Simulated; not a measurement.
Job for the program: R-wB97M-V/def2-TZVPPD on C2H4 (SMILES C=C) with ghost functions. Files ending in .json are basis or fitting sets from the Basis Set Exchange.

Input:
```yaml
crystal:
  periodic: [false, false, false]
  atoms:
    - {symbol: C, position_ang: [0.65298551, -0.23933222, 4.41943607]}
    - {symbol: C, position_ang: [-0.60563602, 0.14834024, 4.60031077]}
    - {symbol: H, position_ang: [0.97766766, -1.24796557, 4.64312606]}
    - {symbol: H, position_ang: [1.40729862, 0.43880700, 4.03968624]}
    - {symbol: H, position_ang: [-0.92588122, 1.15759531, 4.37277886]}
    - {symbol: H, position_ang: [-1.35912321, -0.52862313, 4.98474031]}
basis:
  gaussian:
    orbitals: def2-TZVPPD.json
    ghost_atoms:
      - {symbol: O, position_ang: [1.17233264, -0.93719069, 1.04970580]}
      - {symbol: Se, position_ang: [-0.27466788, -0.30141804, 1.37508466]}
      - {symbol: O, position_ang: [-0.31724838, 1.30349628, 1.21316146]}
hamiltonian:
  xc: {name: wB97M-V}
scf: {lower_state_search: off}
```

It printed:

```
Functional definition: wB97M-V
[...]
these checks for a lower state are left out or cut short: stability, starts, cluster_reference, orbital_swaps, neighbouring_geometries, increment
integrals: 0.33 GiB planned
1363 factors; their error is unknown
integrals: 0.37 GiB planned
369 factors; integrals over basis functions are off by at most 3.5e-5 eV
mean field: 1.54 GiB planned
mean field evaluation 1: about -2135.3826 eV, gradient 3.4e1 eV
mean field evaluation 2: about -2136.7773 eV, gradient 2.3e1 eV
mean field evaluation 4: about -2137.9626 eV, gradient 1.1e-1 eV
mean field evaluation 8: about -2137.9522 eV, gradient 5.1e-2 eV
mean field evaluation 16: about -2137.9522 eV, gradient 4.7e-6 eV
mean field -2137.95224896 eV, -78.5682959933 hartree, gradient 4.7e-6 eV, S^2 0.000000; 0 other end points of the search recorded, 0 dependent functions left out
reference -2137.95230220 eV, -78.5682979498 hartree; 8, 8 occupied and 271, 271 virtual orbitals, 1363 factors
Total energy: -2137.95230220 eV, -78.5682979498 hartree
Checks for a lower state left out: stability, starts, cluster_reference, orbital_swaps, neighbouring_geometries, increment
```

The calculation finished and met its thresholds.

Cost: very roughly 9 core-seconds.
